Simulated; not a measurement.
Results of PBE-D3(BJ) (PAW) for black phosphorus.

Rigid layers of the crystal as relaxed at this level are moved apart or together:

```tsv
run	layer repeat (Å)	energy against free layers (meV/Å²)
1	4.94	-40.51
2	5.09	-41.87
3	5.24	-41.04
4	5.44	-37.81
5	5.74	-31.18
6	6.24	-20.91
7	7.24	-9.23
8	9.24	-2.33
```

The lowest energy of these points lies at a layer repeat of 5.09 Å.
